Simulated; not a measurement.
Geometry optimisation, RKS PBE0-D4/def2-SVPD.

Input:

```yaml
crystal:
  periodic: [false, false, false]
  atoms:
    - { symbol: B, position_ang: [0.040142, -0.164785, 0.281979] }
    - { symbol: "N", position_ang: [0.071859, -0.368816, 1.738514] }
    - { symbol: H, position_ang: [-0.747673, -0.626431, 2.268172] }
    - { symbol: H, position_ang: [0.933136, -0.405326, 2.265957] }
    - { symbol: H, position_ang: [1.081898, 0.01796, -0.28873] }
    - { symbol: H, position_ang: [-1.024239, -0.223535, -0.279163] }
    - { symbol: S, position_ang: [-0.369625, 2.888639, 0.568356] }
    - { symbol: H, position_ang: [-1.693217, 2.705953, 0.381382] }
    - { symbol: H, position_ang: [-0.291481, 1.850541, 1.474332] }
basis:
  gaussian: { orbitals: def2-SVPD }
hamiltonian:
  xc: pbe0
  dispersion: d4
relax:
  f_tol: 0.03
  max_steps: 50
```

Command:

```bash
$ dft run input.yaml --threads 4 --pin off --max-ram 5120MiB --backend cpu --events-out ev --progress --plain --runs-dir out
```

Q: Where does it end, and by what steps?

A: It did not converge within its limit. The force dipped under the threshold on the way, but the program's further checks kept it going. After 49 steps the energy has fallen by 0.256 eV; H5 moved furthest, 1.74 Å.

```
step  energy less start (eV)  largest force component (eV/Å)  accepted
   0                  0.0000                           2.345       yes
   2                 -0.1632                           0.384       yes
   4                 -0.1758                           0.051       yes
   6                 -0.1781                           0.037       yes
   8                 -0.1845                           0.052       yes
  10                 -0.1678                           0.750        no
  12                 -0.1873                           0.224        no
  14                 -0.1885                           0.015       yes
  16                 -0.1893                           0.105       yes
  18                 -0.1905                           0.017       yes
  20                 -0.1909                           0.067       yes
  22                 -0.1916                           0.075       yes
  24                 -0.1922                           0.073       yes
  26                 -0.1929                           0.044       yes
  28                 -0.1937                           0.082       yes
  30                 -0.1952                           0.122       yes
  32                 -0.1946                           0.329        no
  34                 -0.2016                           0.043       yes
  36                 -0.2066                           0.036       yes
  38                 -0.2133                           0.449       yes
  40                 -0.2371                           0.183       yes
  42                 -0.2461                           0.170       yes
  44                 -0.2506                           0.101       yes
  46                 -0.2543                           0.160        no
  48                 -0.2554                           0.099       yes
  49                 -0.2558                           0.052       yes
```

```xyz
9
Properties=species:S:1:pos:R:3
B 0.211 -0.612 0.230
N 0.208 -0.305 1.582
H -0.163 0.566 1.944
H 0.576 -0.927 2.288
H 0.671 -1.664 -0.143
H -0.250 0.189 -0.550
S -1.262 2.903 1.612
H -1.817 2.265 0.557
H -0.173 3.260 0.892
```

Time of the run: 59 s on 4 threads of Arm Neoverse V1, with other jobs on the host, peak memory 0.21 GiB.
